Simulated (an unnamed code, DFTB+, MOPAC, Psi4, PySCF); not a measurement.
Species: acetone, C3H6O, charge 0, multiplicity 1. SMILES: O=C(C)C
Geometry: optimised at B3LYP-D3(BJ)/def2-TZVP (unnamed code).

Wanted: size of the dipole moment, in D. Conventions: no spin-orbit coupling; no dispersion term unless named; PM7 with its own dispersion and hydrogen-bond terms; six Cartesian d functions in 6-31G* and its kin unless marked 5d; 6-311+G** with 5d; non-relativistic; SCC-DFTB with the Slater-Koster set that CP2K ships. Ab initio and DFT and DFTB rows: single points at B3LYP-D3(BJ) geometries (unnamed code). Semi-empirical rows: dipoles at the shared geometry.

Measured values: NIST CCCBDB, as tabulated in the package chemicals; dipoles are vibrational averages. 

Value to compare with, the measured value: 2.88 D.

```csv
level,program,size of the dipole moment (D),error
PM3,MOPAC,2.72,-0.16
PM7,MOPAC,3.36,0.48
SCC-DFTB,DFTB+,2.37,-0.51
PBE/STO-3G,unnamed code,1.69,-1.19
PBE/def2-SVP,unnamed code,2.68,-0.20
PBE/6-311+G**,unnamed code,3.02,0.14
BP86/6-31G* (5d),PySCF,2.69,-0.19
B3LYP/3-21G,unnamed code,2.64,-0.24
B3LYP/6-31G*,unnamed code,2.80,-0.08
B3LYP/6-31+G*,unnamed code,3.15,0.27
PBE0/6-311+G**,unnamed code,3.15,0.27
M06-2X/6-311+G**,PySCF,3.17,0.29
wB97X-D/6-31G*,Psi4,2.89,0.01
wB97X-D/6-311+G**,Psi4,3.20,0.32
```

Among the 14 habitual levels, PBE/STO-3G lies farthest from the measured value (-1.19 D) and wB97X-D/6-31G* nearest (0.01); 7 of 14 lie above it, and their mean absolute error is 0.31 D, the median 0.26. One case shows no general order.

The levels are drawn from those run, B3LYP/6-31G* more often than the rest, none by its result; runs whose electronic state is in doubt are left out.
